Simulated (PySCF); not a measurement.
# N2 (nitrogen): BCCD(T)/STO-3G

Aim: the energy change on altering one bond length of N2 (nitrogen) at BCCD(T)/STO-3G, from 2 runs. The job is set up through a Python script.

The results are computed with PySCF 2.14.0.

15 further runs of the same task are left out: 6 that didn't finish, 9 set aside as unsound or not needed.

## Step 1: Starting point

N2 has 2 atoms, charge 0, and is taken as a singlet. SMILES: `N#N`. The coordinates come from a PBE0-D4/def2-TZVP relaxation.

Bond lengths: N1–N2 1.090 Å.

## Step 2: A single-point energy at BCCD(T)/STO-3G

run.py reads:

```python
from pyscf import gto, cc
from pyscf.cc.bccd import bccd_kernel_

system = gto.M(
    atom='''
N      0.879668    -0.284026     0.453156
N     -0.879668     0.284026    -0.453156
''',
    basis='sto-3g',
    verbose=3,
    max_memory=1860,
    unit='bohr',
)

hf = system.RHF()
hf.conv_tol = 1e-10
hf.kernel()
if not hf.converged:
    hf = hf.newton().run(hf.mo_coeff, hf.mo_occ)

mycc = cc.CCSD(hf, frozen=2).run()
mycc = bccd_kernel_(mycc, diis=True)
e_t = mycc.ccsd_t()
e_final = mycc.e_tot + e_t
print('E(%s) = %.9f' % ('BCCD(T)', e_final))
```

On the command line:

```console
$ OMP_NUM_THREADS=1 python run.py
```

The log of the run:

```text
converged SCF energy = -107.493380391486
E(CCSD) = -107.6438476599231  E_corr = -0.1504672684374189
BCCD loop starts.

******** <class 'pyscf.cc.ccsd.CCSD'> ********
CC2 = 0
CCSD nocc = 5, nmo = 8
frozen orbitals 2
max_cycle = 50
direct = 0
conv_tol = 1e-07
conv_tol_normt = 1e-05
diis_space = 6
diis_start_cycle = 0
diis_start_energy_diff = 1e+09
Init E_corr(CCSD) = -0.150458541547064
cycle = 1  E_corr(CCSD) = -0.150938148197655  dE = -0.000479606651  norm(t1,t2) = 0.00787182
cycle = 2  E_corr(CCSD) = -0.150719765249281  dE = 0.000218382948  norm(t1,t2) = 0.00172815
cycle = 3  E_corr(CCSD) = -0.150718989757906  dE = 7.75491375e-07  norm(t1,t2) = 0.000596292
cycle = 4  E_corr(CCSD) = -0.150711336021561  dE = 7.65373634e-06  norm(t1,t2) = 8.08527e-05
cycle = 5  E_corr(CCSD) = -0.150714759196158  dE = -3.4231746e-06  norm(t1,t2) = 2.86802e-05
cycle = 6  E_corr(CCSD) = -0.150714187158168  dE = 5.7203799e-07  norm(t1,t2) = 7.08135e-06
cycle = 7  E_corr(CCSD) = -0.150714294610834  dE = -1.07452666e-07  norm(t1,t2) = 1.01377e-06
cycle = 8  E_corr(CCSD) = -0.150714337714616  dE = -4.31037825e-08  norm(t1,t2) = 1.90502e-07
CCSD converged
E(CCSD) = -107.6438085531282  E_corr = -0.150714337714616
BCC iter:    0  E:    -107.643808553128  dE:    3.911e-05  |t1|:    1.431e-04

******** <class 'pyscf.cc.ccsd.CCSD'> ********
CC2 = 0
CCSD nocc = 5, nmo = 8
frozen orbitals 2
max_cycle = 50
direct = 0
conv_tol = 1e-07
conv_tol_normt = 1e-05
diis_space = 6
diis_start_cycle = 0
diis_start_energy_diff = 1e+09
Init E_corr(CCSD) = -0.150710327662113
cycle = 1  E_corr(CCSD) = -0.150703658044988  dE = 6.66961712e-06  norm(t1,t2) = 0.000111636
cycle = 2  E_corr(CCSD) = -0.150706755402718  dE = -3.09735773e-06  norm(t1,t2) = 2.45228e-05
cycle = 3  E_corr(CCSD) = -0.150706774587465  dE = -1.9184747e-08  norm(t1,t2) = 8.46082e-06
CCSD converged
E(CCSD) = -107.643809055553  E_corr = -0.1507067745874651
BCC iter:    1  E:    -107.643809055553  dE:   -5.024e-07  |t1|:    4.064e-07
CCSD(T) correction = -0.00172722677755068
E(BCCD(T)) = -107.645536282
```

It took 0.88 s on 1 thread of Arm Neoverse V1, shared host; peak memory 0.12 GiB.

## Step 3: The distorted shape at the same level

mol.xyz reads:

```xyz
2

N      0.651726    -0.210428     0.335733
N     -0.465500     0.150300    -0.239800
```

calc.py reads:

```python
from pyscf import gto, cc
from pyscf.cc.bccd import bccd_kernel_

mol = gto.M(
    atom='mol.xyz',
    verbose=3,
    basis='sto-3g',
    max_memory=1860,
)

myscf = mol.RHF()
myscf.conv_tol = 1e-10
myscf.kernel()
if not myscf.converged:
    myscf = myscf.newton().run(myscf.mo_coeff, myscf.mo_occ)

mycc = cc.CCSD(myscf, frozen=2).run()
mycc = bccd_kernel_(mycc, diis=True)
e_t = mycc.ccsd_t()
e_final = mycc.e_tot + e_t
print('E = %.10f Eh' % e_final)
```

On the command line:

```console
$ OMP_NUM_THREADS=1 python calc.py
```

The log of the run:

```text
converged SCF energy = -107.4287275449
E(CCSD) = -107.6481057808384  E_corr = -0.2193782359382487
BCCD loop starts.

******** <class 'pyscf.cc.ccsd.CCSD'> ********
CC2 = 0
CCSD nocc = 5, nmo = 8
frozen orbitals 2
max_cycle = 50
direct = 0
conv_tol = 1e-07
conv_tol_normt = 1e-05
diis_space = 6
diis_start_cycle = 0
diis_start_energy_diff = 1e+09
Init E_corr(CCSD) = -0.219348764803979
cycle = 1  E_corr(CCSD) = -0.220357441754998  dE = -0.00100867695  norm(t1,t2) = 0.0130065
cycle = 2  E_corr(CCSD) = -0.219770630149573  dE = 0.000586811605  norm(t1,t2) = 0.00303646
cycle = 3  E_corr(CCSD) = -0.219968368874725  dE = -0.000197738725  norm(t1,t2) = 0.00124714
cycle = 4  E_corr(CCSD) = -0.219852338521776  dE = 0.000116030353  norm(t1,t2) = 0.000243983
cycle = 5  E_corr(CCSD) = -0.219864763890689  dE = -1.24253689e-05  norm(t1,t2) = 8.01332e-05
cycle = 6  E_corr(CCSD) = -0.219863531492655  dE = 1.23239803e-06  norm(t1,t2) = 1.73346e-05
cycle = 7  E_corr(CCSD) = -0.219864231874931  dE = -7.00382276e-07  norm(t1,t2) = 4.61593e-06
cycle = 8  E_corr(CCSD) = -0.219864660785968  dE = -4.28911037e-07  norm(t1,t2) = 1.35009e-06
cycle = 9  E_corr(CCSD) = -0.219864795317523  dE = -1.34531554e-07  norm(t1,t2) = 4.37232e-07
cycle = 10  E_corr(CCSD) = -0.21986486219891  dE = -6.68813871e-08  norm(t1,t2) = 2.20306e-07
CCSD converged
E(CCSD) = -107.6479756604289  E_corr = -0.2198648621989097
BCC iter:    0  E:    -107.647975660429  dE:    1.301e-04  |t1|:    3.943e-04

******** <class 'pyscf.cc.ccsd.CCSD'> ********
CC2 = 0
CCSD nocc = 5, nmo = 8
frozen orbitals 2
max_cycle = 50
direct = 0
conv_tol = 1e-07
conv_tol_normt = 1e-05
diis_space = 6
diis_start_cycle = 0
diis_start_energy_diff = 1e+09
Init E_corr(CCSD) = -0.219850841042686
cycle = 1  E_corr(CCSD) = -0.219828193632324  dE = 2.26474104e-05  norm(t1,t2) = 0.000301006
cycle = 2  E_corr(CCSD) = -0.219841764272697  dE = -1.35706404e-05  norm(t1,t2) = 7.03332e-05
cycle = 3  E_corr(CCSD) = -0.219837254822172  dE = 4.50945053e-06  norm(t1,t2) = 2.89027e-05
cycle = 4  E_corr(CCSD) = -0.219839933007697  dE = -2.67818553e-06  norm(t1,t2) = 5.62832e-06
cycle = 5  E_corr(CCSD) = -0.219839650785911  dE = 2.82221786e-07  norm(t1,t2) = 1.84763e-06
cycle = 6  E_corr(CCSD) = -0.219839681553765  dE = -3.07678547e-08  norm(t1,t2) = 3.98436e-07
CCSD converged
E(CCSD) = -107.6479787446621  E_corr = -0.2198396815537653
BCC iter:    1  E:    -107.647978744662  dE:   -3.084e-06  |t1|:    1.771e-08
CCSD(T) correction = -0.00265887666271416
E = -107.6506376213 Eh
```

It took 0.94 s on 1 thread of Arm Neoverse V1, shared host; peak memory 0.12 GiB.

## Step 4: Outcome

At BCCD(T)/STO-3G, 2 core orbitals frozen:

| quantity | value |
| --- | --- |
| first shape: total energy | -107.64554 Eh |
| first shape: correlation energy (2 core orbitals frozen) | -152.2 mEh |
| first shape: (T) correction | -1.73 mEh |
| distorted shape: total energy | -107.65064 Eh |
| distorted shape: correlation energy (2 core orbitals frozen) | -221.9 mEh |
| distorted shape: (T) correction | -2.66 mEh |
| energy change with the N1–N2 bond stretched from 1.090 to 1.308 Å | -0.139 eV |

What this shows: With the N1–N2 bond stretched from 1.090 to 1.308 Å the energy falls by 0.14 eV (3.2 kcal/mol). The first shape isn't relaxed at this level, so the change isn't measured from a minimum. The minimal basis adds a large error of its own. The triples (first shape) make up 1.1 % of the correlation energy. The triples (distorted shape) make up 1.2 % of the correlation energy.
